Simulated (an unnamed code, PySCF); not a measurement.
Pulling on the Al1–H2 bond in AlH3 (SMILES [AlH3]) (multiplicity 1 held, fragments rigid). Energies count from the point at 1.580 Å.
Geometry at that point (charge 0, multiplicity 1):
```xyz
4

Al     0.000     0.000     0.000
H      1.573    -0.146    -0.002
H     -0.913    -1.289     0.001
H     -0.660     1.436     0.001
```

Restricted levels (R-, RO-) in cc, def2 and unpolarised 6-31G sets keep to the state of the molecule at rest. U- levels take the lowest unrestricted solution at each point, which mixes spins at long bonds. Curves can end on different states.

Frozen-core correlation. Rows in 6-31G* carry no dispersion term and start afresh at each structure (6-31G* with six Cartesian d functions).

The values were computed with the unnamed code; PySCF for 6-31G* rows. Each number belongs to the level named beside it.

Q: One of these levels gives 161.55 kcal/mol for the energy at R = 5.056 Å. Name it.
A. U-HF/6-31G*
B. R-HF/6-31G*
C. R-CCSD/cc-pV(T+d)Z
D. R-wB97X-V/cc-pV(T+d)Z

A: B, R-HF/6-31G*. The others give 68.18 (U-HF/6-31G*), 144.35 (R-wB97X-V/cc-pV(T+d)Z), 93.80 (R-CCSD/cc-pV(T+d)Z). This far out, coupled cluster on a closed-shell reference ends too high or turns over, which is a failure of the method: the R-CCSD value, like the much higher R-HF and R-wB97X-V ones, is not the bond's true energy.

Doubts at one or more of the structures used: a restricted determinant that unrestricted orbitals would lower (R-HF/6-31G*, R-wB97X-V/cc-pV(T+d)Z, R-CCSD/cc-pV(T+d)Z); a spin-contaminated determinant (U-HF/6-31G*); other coupled-cluster roots lie near (R-CCSD/cc-pV(T+d)Z); T1 above 0.05 (R-CCSD/cc-pV(T+d)Z).
